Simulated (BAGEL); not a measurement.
# C3H5Cl+ (SMILES [CH2][CH+]CCl) at NEVPT2(9,8)/6-31G(d) (density fitting with qzvpp-jkfit, spherical functions, property bond stretch)

Aim: the energy change on altering one bond length of C3H5Cl+ at NEVPT2(9,8)/6-31G* (density fitting with qzvpp-jkfit, spherical functions, property bond stretch), from 2 runs. 

The results are computed with BAGEL 1.2.2.

## (1) The structure to begin with

The species is C3H5Cl+ (9 atoms), meant as a doublet with charge +1. SMILES: `[CH2][CH+]CCl`. The coordinates come from a GFN2-xTB relaxation. This is one conformer, not always the lowest.

Bond lengths: C1–C2 1.353 Å, C2–C3 1.470 Å, C3–Cl4 1.759 Å, C1–H5 1.079 Å, C1–H6 1.080 Å, C2–H7 1.083 Å, C3–H8 1.106 Å, C3–H9 1.106 Å. Some angles: C1–C2–C3 122.1°, C2–C3–Cl4 116.2°, C1–C2–H7 120.0°, C3–C2–H7 117.9°, C2–C1–H5 121.0°, C2–C1–H6 122.3°, C2–C3–H8 111.1°, C2–C3–H9 110.8°, Cl4–C3–H8 107.7°, Cl4–C3–H9 107.4°.

## (2) The energy at NEVPT2(9,8)/6-31G(d) (density fitting with qzvpp-jkfit, spherical functions, property bond stretch)

input.json

```json
{ "bagel": [

{
  "title": "molecule",
  "basis": "6-31gs.json",
  "df_basis": "qzvpp-jkfit",
  "angstrom": true,
  "geometry": [
    { "atom": "C", "xyz": [       0.314600,       1.357160,      -0.347270 ] },
    { "atom": "C", "xyz": [       0.159190,       0.027930,      -0.546450 ] },
    { "atom": "C", "xyz": [      -0.290980,      -0.875420,       0.522410 ] },
    { "atom": "Cl", "xyz": [      -0.462430,      -2.569850,       0.084290 ] },
    { "atom": "H", "xyz": [       0.654860,       2.002570,      -1.142770 ] },
    { "atom": "H", "xyz": [       0.117100,       1.825510,       0.605980 ] },
    { "atom": "H", "xyz": [       0.370540,      -0.402680,      -1.517690 ] },
    { "atom": "H", "xyz": [      -1.253960,      -0.538760,       0.949520 ] },
    { "atom": "H", "xyz": [       0.391070,      -0.826470,       1.391980 ] }
  ]
},

{ "title": "hf", "charge": 2 },

{ "title": "casscf", "nstate": 1, "nact": 8, "nclosed": 15, "charge": 1, "nspin": 1, "maxiter": 200, "natocc": true },

{
  "title": "nevpt2",
  "nstate": 1,
  "nact": 8,
  "nclosed": 15,
  "charge": 1,
  "nspin": 1,
  "maxiter": 200,
  "natocc": true,
  "ncore": 8
}

]}
```

The basis set 6-31G* is read from a file made from the Basis Set Exchange's data (not shown).

On the command line:

```
$ BAGEL_NUM_THREADS=1 BAGEL input.json > input.out
```

Log:

```text
* using 1 threads per process

  ===============================================================
  ===============================================================

  *** Geometry ***

  { "atom" : "C", "xyz" : [      0.594508,      2.564661,     -0.656245 ] },
  { "atom" : "C", "xyz" : [      0.300826,      0.052780,     -1.032641 ] },
  { "atom" : "C", "xyz" : [     -0.549873,     -1.654304,      0.987212 ] },
  { "atom" : "Cl", "xyz" : [     -0.873866,     -4.856313,      0.159285 ] },
  { "atom" : "H", "xyz" : [      1.237506,      3.784309,     -2.159522 ] },
  { "atom" : "H", "xyz" : [      0.221287,      3.449714,      1.145136 ] },
  { "atom" : "H", "xyz" : [      0.700219,     -0.760955,     -2.868018 ] },
  { "atom" : "H", "xyz" : [     -2.369641,     -1.018109,      1.794333 ] },
  { "atom" : "H", "xyz" : [      0.739015,     -1.561802,      2.630461 ] },

  Number of auxiliary basis functions:      443

  Since a DF basis is specified, we compute 2- and 3-index integrals:
    o Being stored without compression. Storage requirement is 0.017 GB

  Number of basis functions:       70
  Number of electrons      :       40

    * METHOD: MOLECULE                             0.50

  *** RHF ***

  === Nuclear Repulsion ===
   143.0668332180

      * DIIS with orbital gradients will be used.

  === RHF iteration (6-31gs.json) ===
      0       -574.85769159          0.01634297           0.10
      1       -574.94236230          0.01085473           0.15
      2       -574.99276930          0.00421319           0.14
      3       -575.00113754          0.00114089           0.21
      4       -575.00211005          0.00066107           0.09
      5       -575.00255572          0.00038672           0.11
[... 11 lines of this table left out ...]
     17       -575.00284908          0.00000001           0.10
     18       -575.00284908          0.00000001           0.11
    * SCF iteration converged.

    * Permanent dipole moment:
           (   -0.839916,    -4.423793,     0.305312) a.u.

    * METHOD: HF                                   2.98

  ---------------------------
      CASSCF calculation
  ---------------------------

    * nstate   :      1
    * nclosed  :     15
    * nact     :      8
    * nvirt    :     47
  === CASSCF iteration (6-31gs.json) ===

    * Using the second-order algorithm

      0  0      -575.62330908     1.39e-02      0.25

      1  0      -575.65495154     1.15e-03      0.85

      2  0      -575.66507821     5.40e-04      1.00

[... 61 lines of this table left out ...]

     34  0      -575.70351704     9.60e-09      0.88

    * Second-order optimization converged. *

     guess   0:   closed 1111....             open ....1...

  === FCI iteration ===

      0  0      -575.64254540     5.49e-03      0.00
      1  0      -575.69895775     1.70e-03      0.01
      2  0      -575.70323739     4.46e-04      0.01
      3  0      -575.70349989     9.90e-05      0.01
      4  0      -575.70351553     2.51e-05      0.00
      5  0      -575.70351681     9.05e-06      0.00
[... 8 lines of this table left out ...]
     14  0      -575.70351704     2.28e-10      0.00
     15  0 *    -575.70351704     6.67e-11      0.00

     * ci vector, state   0, <S^2> = 0.7500
       2222a...    -0.9833610752
       222.a2..    -0.1046063097
       22.2a.2.    -0.0704020949
       2.22a..2    -0.0587220165

    * METHOD: CASSCF                              36.09

    * freezing 8 orbitals

  === DF-NEVPT2 calculation ===

    * 3-index integral transformation done
    * assembly done

      NEVPT2 correlation energy:   -0.3948543061      0.38

          (+0)     -0.1671683398
          (+0)'    -0.0322717081
          (+1)     -0.0171148103
          (+1)'    -0.0010214733
          (+2)     -0.0009549002
          (-1)     -0.0854376072
          (-1)'    -0.0357842571
          (-2)     -0.0551012100

      NEVPT2 total energy:       -576.0983713465

    * METHOD: NEVPT2                              31.50

  ===============================================================
```

Wall time 72 s (1 thread of Intel Xeon at 2.50GHz (Skylake/Cascade Lake), shared host); peak memory 0.54 GiB.

## (3) The distorted shape: a single-point energy at NEVPT2(9,8)/6-31G(d) (density fitting with qzvpp-jkfit, spherical functions, property bond stretch)

input.json

```json
{ "bagel": [

{
  "title": "molecule",
  "basis": "6-31gs.json",
  "df_basis": "qzvpp-jkfit",
  "angstrom": true,
  "geometry": [
    { "atom": "C", "xyz": [       0.251196,       1.486340,      -0.055904 ] },
    { "atom": "C", "xyz": [       0.095786,       0.157110,      -0.255084 ] },
    { "atom": "C", "xyz": [      -0.354384,      -0.746240,       0.813776 ] },
    { "atom": "Cl", "xyz": [      -0.525834,      -2.440670,       0.375656 ] },
    { "atom": "H", "xyz": [       0.591456,       2.131750,      -0.851404 ] },
    { "atom": "H", "xyz": [       0.053696,       1.954690,       0.897346 ] },
    { "atom": "H", "xyz": [       0.370540,      -0.402680,      -1.517690 ] },
    { "atom": "H", "xyz": [      -1.317364,      -0.409580,       1.240886 ] },
    { "atom": "H", "xyz": [       0.327666,      -0.697290,       1.683346 ] }
  ]
},

{
  "title": "hf",
  "charge": 2
},

{
  "title": "casscf",
  "nstate": 1,
  "nact": 8,
  "nclosed": 15,
  "charge": 1,
  "nspin": 1,
  "maxiter": 200,
  "natocc": true
},

{
  "title": "nevpt2",
  "nstate": 1,
  "nact": 8,
  "nclosed": 15,
  "charge": 1,
  "nspin": 1,
  "maxiter": 200,
  "natocc": true,
  "ncore": 8
}

]}
```

The basis set 6-31G* is read from a file made from the Basis Set Exchange's data (not shown).

On the command line:

```
$ BAGEL_NUM_THREADS=1 BAGEL input.json > input.out
```

Log:

```text
* using 1 threads per process

  ===============================================================
  ===============================================================

  *** Geometry ***

  { "atom" : "C", "xyz" : [      0.474692,      2.808776,     -0.105643 ] },
  { "atom" : "C", "xyz" : [      0.181009,      0.296895,     -0.482039 ] },
  { "atom" : "C", "xyz" : [     -0.669689,     -1.410189,      1.537814 ] },
  { "atom" : "Cl", "xyz" : [     -0.993682,     -4.612198,      0.709887 ] },
  { "atom" : "H", "xyz" : [      1.117690,      4.028424,     -1.608920 ] },
  { "atom" : "H", "xyz" : [      0.101471,      3.693829,      1.695738 ] },
  { "atom" : "H", "xyz" : [      0.700219,     -0.760955,     -2.868018 ] },
  { "atom" : "H", "xyz" : [     -2.489457,     -0.773994,      2.344935 ] },
  { "atom" : "H", "xyz" : [      0.619199,     -1.317687,      3.181063 ] },

  Number of auxiliary basis functions:      443

  Since a DF basis is specified, we compute 2- and 3-index integrals:
    o Being stored without compression. Storage requirement is 0.017 GB

  Number of basis functions:       70
  Number of electrons      :       40

    * METHOD: MOLECULE                             0.65

  *** RHF ***

  === Nuclear Repulsion ===
   141.8865969035

      * DIIS with orbital gradients will be used.

  === RHF iteration (6-31gs.json) ===
      0       -574.80777400          0.01665731           0.14
      1       -574.87381190          0.01354984           0.12
      2       -574.95146755          0.00427319           0.10
      3       -574.96001808          0.00117773           0.10
      4       -574.96106910          0.00066840           0.11
      5       -574.96152880          0.00041933           0.11
[... 11 lines of this table left out ...]
     17       -574.96189403          0.00000001           0.09
     18       -574.96189403          0.00000001           0.17
    * SCF iteration converged.

    * Permanent dipole moment:
           (   -0.914297,    -4.474683,     0.532212) a.u.

    * METHOD: HF                                   2.78

  ---------------------------
      CASSCF calculation
  ---------------------------

    * nstate   :      1
    * nclosed  :     15
    * nact     :      8
    * nvirt    :     47
  === CASSCF iteration (6-31gs.json) ===

    * Using the second-order algorithm

      0  0      -575.58234250     1.37e-02      0.22

      1  0      -575.62802717     1.77e-03      1.04

      2  0      -575.64700476     6.67e-04      1.20

[... 53 lines of this table left out ...]

     30  0      -575.66572681     7.24e-09      1.18

    * Second-order optimization converged. *

     guess   0:   closed 1111....             open ....1...

  === FCI iteration ===

      0  0      -575.59746874     5.20e-03      0.00
      1  0      -575.66167863     1.47e-03      0.00
      2  0      -575.66546857     3.95e-04      0.00
      3  0      -575.66571113     8.78e-05      0.00
      4  0      -575.66572520     2.49e-05      0.01
      5  0      -575.66572659     9.06e-06      0.01
[... 7 lines of this table left out ...]
     13  0      -575.66572681     1.69e-10      0.00
     14  0 *    -575.66572681     4.02e-11      0.00

     * ci vector, state   0, <S^2> = 0.7500
       2222a...     0.9764787611
       222.a2..     0.1432746958
       22.2a.2.     0.1057000837
       2.22a..2     0.0646304105

    * METHOD: CASSCF                              33.46

    * freezing 8 orbitals

  === DF-NEVPT2 calculation ===

    * 3-index integral transformation done
    * assembly done

      NEVPT2 correlation energy:   -0.3980789618      0.47

          (+0)     -0.1488374887
          (+0)'    -0.0450855606
          (+1)     -0.0175790692
          (+1)'    -0.0013437415
          (+2)     -0.0013689421
          (-1)     -0.0975688375
          (-1)'    -0.0305250851
          (-2)     -0.0557702372

      NEVPT2 total energy:       -576.0638057689

    * METHOD: NEVPT2                              33.84

  ===============================================================
```

Run time: 71 s. Hardware: 1 thread of Intel Xeon at 2.50GHz (Skylake/Cascade Lake), shared host; peak memory 0.54 GiB.

## (4) What came out

Level: NEVPT2(9,8)/6-31G* (density fitting with qzvpp-jkfit, spherical functions, property bond stretch), 8 core orbitals frozen.

```
                                                         quantity          value
                          run 1, NEVPT2(9,8)/6-31G*: total energy  -576.09837 Eh
                                    distorted shape: total energy  -576.06381 Eh
energy change with the C2–H7 bond stretched from 1.083 to 1.408 Å       0.941 eV
```

What this shows: With the C2–H7 bond stretched from 1.083 to 1.408 Å the energy rises by 0.94 eV (90.8 kJ/mol). The first shape isn't relaxed at this level, so the change isn't measured from a minimum.
